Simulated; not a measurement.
Input for the program: R-BLYP/def2-TZVPPD on CH4O (SMILES CO) with ghost functions. Files ending in .json are basis or fitting sets from the Basis Set Exchange.

Input:
```yaml
crystal:
  periodic: [false, false, false]
  atoms:
    - {symbol: C, position_ang: [0.73665814, 0.27660955, 0.26199625]}
    - {symbol: O, position_ang: [0.50165710, -0.91355932, 0.98111675]}
    - {symbol: H, position_ang: [-0.19378940, 0.76657654, -0.05503265]}
    - {symbol: H, position_ang: [1.30308861, 0.02065086, -0.63455461]}
    - {symbol: H, position_ang: [1.32656423, 1.00478854, 0.83584063]}
    - {symbol: H, position_ang: [0.00761938, -0.68724467, 1.79612594]}
basis:
  gaussian:
    orbitals: def2-TZVPPD.json
    ghost_atoms:
      - {symbol: C, position_ang: [0.54944608, 0.05273533, 4.28761196]}
      - {symbol: N, position_ang: [-0.66298936, -0.22538896, 3.50936947]}
      - {symbol: H, position_ang: [1.05582139, 0.91830367, 3.86007704]}
      - {symbol: H, position_ang: [1.22778134, -0.79588589, 4.20230415]}
      - {symbol: H, position_ang: [0.36811179, 0.24909758, 5.35017106]}
      - {symbol: H, position_ang: [-1.30440460, 0.55806109, 3.54169012]}
      - {symbol: H, position_ang: [-1.15596177, -1.02876662, 3.88134156]}
hamiltonian:
  xc: {name: BLYP}
scf: {lower_state_search: off}
```

Output:

```
WARN dft: RAYON_NUM_THREADS=1 ignored (pool sized by the plan → 1); use --threads N
Functional definition: BLYP
these checks for a lower state are left out or cut short: stability, starts, cluster_reference, orbital_swaps, neighbouring_geometries, increment
integrals: 0.20 GiB planned
1187 factors; their error is unknown
mean field: 1.68 GiB planned
mean field evaluation 1: about -3141.4294 eV, gradient 6.3e1 eV
mean field evaluation 2: about -3112.6054 eV, gradient 1.3e2 eV
mean field evaluation 4: about -3149.1833 eV, gradient 1.1e1 eV
mean field evaluation 8: about -3149.3911 eV, gradient 2.6e-2 eV
mean field evaluation 16: about -3149.3698 eV, gradient 1.1e-5 eV
mean field -3149.36983563 eV, -115.7372067399 hartree, gradient 2.6e-6 eV, S^2 0.000000; 0 other end points of the search recorded, 0 dependent functions left out
reference -3149.37014082 eV, -115.7372179555 hartree; 9, 9 occupied and 295, 295 virtual orbitals, 1187 factors
Total energy: -3149.37014082 eV, -115.7372179555 hartree
Checks for a lower state left out: stability, starts, cluster_reference, orbital_swaps, neighbouring_geometries, increment
```

The calculation finished and met its thresholds.

Cost: about 4 core-seconds (a rough figure).
